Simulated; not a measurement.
The input, for the program:

```yaml
crystal:
  periodic: [false, false, false]
  atoms:
    - {symbol: B, position_ang: [0.000000, -0.223539, 0.755032]}
    - {symbol: O, position_ang: [0.000000, 0.175621, -0.516856]}
    - {symbol: H, position_ang: [0.000000, 0.573862, 1.652679]}
    - {symbol: H, position_ang: [0.000000, -0.963916, -1.546784]}
basis:
  gaussian: {orbitals: cc-pVDZ}
magnetization: {spin_polarized: true, initial_magnetization: 1}
correlation: {method: ccsd_t, electrons: valence, diis_vectors: 1}
accuracy: high
scf: {lower_state_search: light}
output: {forces: true}
```

```sh
$ dft run in.yaml --threads 1 --pin off --events-out ev --progress --plain --max-ram 2393MiB
```

Log:

```
791 factors; integrals over basis functions are off by at most 3.0e-9 eV
mean field evaluation 1: about -2732.1426 eV, gradient 2.7e1 eV
mean field evaluation 2: about -2732.1446 eV, gradient 2.7e1 eV
mean field evaluation 4: about -2735.9091 eV, gradient 3.0e0 eV
mean field evaluation 8: about -2736.3582 eV, gradient 2.0e-1 eV
mean field evaluation 16: about -2735.6469 eV, gradient 1.2e1 eV
mean field evaluation 32: about -2736.3582 eV, gradient 2.0e-1 eV
mean field evaluation 64: about -2736.3765 eV, gradient 3.9e-1 eV
mean field evaluation 96: about -2733.8651 eV, gradient 1.4e-8 eV
mean field evaluation 128: about -2732.2724 eV, gradient 1.4e0 eV
mean field evaluation 160: about -2732.0752 eV, gradient 1.2e-4 eV
...
cycle  21  -7.66122700 eV  change   -5.4e-9 eV  update   1.4e-8
cycle  22  -7.66122702 eV  change   -2.0e-8 eV  update   6.9e-9
cycle  23  -7.66122702 eV  change  -5.8e-10 eV  update   4.7e-9
cycle  24  -7.66122703 eV  change   -7.1e-9 eV  update   2.9e-9
cycle  25  -7.66122703 eV  change  -5.2e-10 eV  update   2.0e-9
cycle  26  -7.66122703 eV  change   -2.8e-9 eV  update   1.2e-9
cycle  27  -7.66122703 eV  change   5.8e-11 eV  update  8.4e-10
cycle  28  -7.66122703 eV  change   -1.1e-9 eV  update  5.9e-10
cycle  29  -7.66122703 eV  change  -6.0e-11 eV  update  4.4e-10
perturbative correction -0.28497618 eV, -0.0104726814 hartree
the calculation of the forces begins
mean field evaluation 800: about -2737.3054 eV, gradient 5.7e-8 eV
Total energy: -2745.25163994 eV, -100.8861369695 hartree
Atom 0 at     0.000000    -0.223539     0.755032 Å, force     0.000000     1.829317    -3.172483 eV/Å
Atom 1 at     0.000000     0.175621    -0.516856 Å, force    -0.000000    -2.492759     1.789443 eV/Å
Atom 2 at     0.000000     0.573862     1.652679 Å, force    -0.000000    -0.390967     0.456633 eV/Å
Atom 3 at     0.000000    -0.963916    -1.546784 Å, force     0.000000     1.054409     0.926406 eV/Å
Dipole moment:    -0.000000    -0.103613     0.186233 e Å
```

Forces (eV/Å):
```
B    0.000  1.829 -3.172
O    0.000 -2.493  1.789
H    0.000 -0.391  0.457
H    0.000  1.054  0.926
```

Ran on 1 thread of Arm Neoverse V1, shared host: 16 s wall, 0.19 GiB peak host memory.
